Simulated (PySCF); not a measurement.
One of the candidates below gave these computed data.

All candidates are C5H7Cl.

- UV, strongest line: among the 8 lowest singlet transitions: S5 at 7.29 eV (170 nm, f = 0.039) [TDDFT B3LYP/def2-SVPD]
- Rotational structure: rotational constants A, B, C: 10.127, 1.442, 1.359 GHz [GFN2-xTB]
- UV, first state: lowest singlet excitation: 6.65 eV (186 nm, f = 0.002) [TDDFT B3LYP/def2-SVPD]
- Triplet: lowest triplet excitation (Tamm–Dancoff): 6.33 eV [TDA B3LYP/def2-SVPD]
- XPS: Cl2p3/2 205.7, C1s 290.9 (×2), C1s 291.1, C1s 291.2, C1s 292.3, Cl1s 2828.3 eV [ΔSCF SCAN, pcX-2 on the ionised atom, pcseg-1 elsewhere, spin-free X2C, 2p3/2 from a spin–orbit splitting computed afterwards within the 2p shell]
- Polarisability: 69.8 au [B3LYP/def2-SVPD]
- Dipole: 2.35 D [B3LYP/def2-SVPD]

Electronic properties: PySCF, gas phase, density fitting. Levels stand in brackets. Geometry: GFN2-xTB, one conformer, isolated molecule.

Task: Which candidate is it?
A. `Cl[C@@H]1CC12CC2`
B. `ClC[C@@H]1[C@H]2C[C@@H]12`
C. `ClC12CC(C1)C2`
D. `C[C@]1(Cl)C=CC1`

Result: B. It is `ClC[C@@H]1[C@H]2C[C@@H]12`. Numbering: `[Cl:1][CH2:2][C@@H:3]1[C@H:4]2[CH2:5][C@@H:6]12`. Its formula, C5H7Cl, gives 2 degrees of unsaturation: 2 rings and 0 π bonds in the structure found. The core levels belong to: Cl2p3/2 205.7 eV, alkyl chlorine [Cl1]; C1s 290.9 eV, sp3 carbon at a ring junction [C4/C6]; C1s 291.1 eV, three-membered-ring carbon [C5]; C1s 291.2 eV, three-membered-ring carbon [C3]; C1s 292.3 eV, sp3 C–Cl carbon [C2]; Cl1s 2828.3 eV, alkyl chlorine [Cl1]. One atom of each topological class was ionised and stands for its class. The optimised geometry has point group C1 and is an asymmetric top.

The others, at the same levels:
- `ClC12CC(C1)C2` fails: its computed core binding energies are Cl2p3/2 205.6, C1s 290.8 (×3), C1s 291.2, C1s 292.3, Cl1s 2828.2 eV, rotational constant A is 6.302 GHz (against 10.127 GHz) and smallest rotational constant is 2.185 GHz (against 1.359 GHz).
- `C[C@]1(Cl)C=CC1` fails: its computed core binding energies are Cl2p3/2 205.4, C1s 290.5, C1s 290.6, C1s 290.9, C1s 290.9, C1s 292.2, Cl1s 2828.0 eV, lowest singlet excitation is 6.25 eV (198 nm, f = 0.039) (against 6.65 eV) and lowest triplet excitation (Tamm–Dancoff) is 4.32 eV (against 6.33 eV).
- `Cl[C@@H]1CC12CC2` fails: its computed core binding energies are Cl2p3/2 205.7, C1s 290.8, C1s 290.8, C1s 290.8, C1s 290.9, C1s 292.1, Cl1s 2828.3 eV, rotational constant A is 5.992 GHz (against 10.127 GHz) and smallest rotational constant is 1.692 GHz (against 1.359 GHz).

Each candidate is one conformer, not necessarily the lowest. Dipoles, sizes and rotational constants follow the conformer. The torsions of the flexible species, by atom-mapped SMILES:
- `[Cl:1][CH2:2][C@@H:3]1[C@H:4]2[CH2:5][C@@H:6]12`: Cl1–C2–C3–C4 -84°

Time and hardware: 8 timed runs behind this (inputs of 13 atoms) took 18 to 78 s of wall time each (median 34 s), on one thread of AMD EPYC 7R13 (where recorded). Some hosts were shared with other jobs.
